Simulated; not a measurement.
Job for the program: R-PBE/def2-TZVPPD on NH3 (SMILES N) with ghost functions, monomers drawn apart or pushed together. Files ending in .json are basis or fitting sets from the Basis Set Exchange.

Input:
```yaml
crystal:
  periodic: [false, false, false]
  atoms:
    - {symbol: N, position_ang: [0.29656910, -2.47165965, 2.45349376]}
    - {symbol: H, position_ang: [0.57599325, -2.69399634, 3.40122124]}
    - {symbol: H, position_ang: [-0.70725478, -2.31625871, 2.43344554]}
    - {symbol: H, position_ang: [0.51889582, -3.26253349, 1.86122269]}
basis:
  gaussian:
    orbitals: def2-TZVPPD.json
    ghost_atoms:
      - {symbol: C, position_ang: [-2.39904962, 0.93890578, 1.31315653]}
      - {symbol: O, position_ang: [-1.37291413, 0.01228571, 1.60067689]}
      - {symbol: Sn, position_ang: [0.54451024, 0.55248075, 1.33345382]}
      - {symbol: H, position_ang: [-3.35934857, 0.45427727, 1.51037498]}
      - {symbol: H, position_ang: [-2.34093563, 1.83846115, 1.93861920]}
      - {symbol: H, position_ang: [-2.39360849, 1.26149960, 0.26456947]}
      - {symbol: H, position_ang: [0.30415776, 2.16826540, 0.74633839]}
      - {symbol: H, position_ang: [1.28824544, -0.35540104, 0.09287355]}
      - {symbol: H, position_ang: [1.38798659, 0.64904107, 2.81542265]}
hamiltonian:
  xc: {name: PBE}
scf: {lower_state_search: off}
```

Program output:

```
WARN dft: RAYON_NUM_THREADS=1 ignored (pool sized by the plan → 1); use --threads N
Functional definition: PBE
these checks for a lower state are left out or cut short: stability, starts, cluster_reference, orbital_swaps, neighbouring_geometries, increment
integrals: 0.27 GiB planned
1324 factors; their error is unknown
mean field: 1.92 GiB planned
mean field evaluation 1: about -1529.5748 eV, gradient 6.7e1 eV
mean field evaluation 2: about -1500.2994 eV, gradient 1.2e2 eV
mean field evaluation 4: about -1537.7859 eV, gradient 1.9e0 eV
mean field evaluation 8: about -1537.7881 eV, gradient 3.2e-2 eV
mean field -1537.78814110 eV, -56.5126718351 hartree, gradient 1.1e-6 eV, S^2 0.000000; 0 other end points of the search recorded, 0 dependent functions left out
reference -1537.78818217 eV, -56.5126733444 hartree; 5, 5 occupied and 318, 318 virtual orbitals, 1324 factors
Total energy: -1537.78818217 eV, -56.5126733444 hartree
Checks for a lower state left out: stability, starts, cluster_reference, orbital_swaps, neighbouring_geometries, increment
```

The run converged.

Cost: roughly 6 core-seconds.
